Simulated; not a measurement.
We consider spinel ZnGa2O4, described by PBEsol (plane waves, PAW).

Settings: plane-wave cutoff 520 eV, 6×6×6 k mesh, scalar-relativistic PAW data made under PBE.

Computed at the level's own relaxed cell.

Hill averages of the elastic tensor: K = 187.2 GPa, G = 82.0 GPa. Volume 10.357 Å³/atom, mean atomic mass 38.408 u.

**Question.** Work out the density, the sound velocities of a polycrystal and the elastic Debye temperature at this level.

**Answer.** ρ = 1.66054 × 38.408/10.357 = 6.158 g/cm³. v_l = √[(K + 4G/3)/ρ] = 6.939 km/s and v_t = √(G/ρ) = 3.649 km/s. The mean follows from 3/v_m³ = 1/v_l³ + 2/v_t³: v_m = 4.080 km/s. Θ_D = (ħ/k_B) v_m (6π²/V)^(1/3) = 76.38 K Å s/km × 4.080 × 1.7882 Å⁻¹ = 557 K, counting all atoms of the cell.

The program is an electronic-structure code.
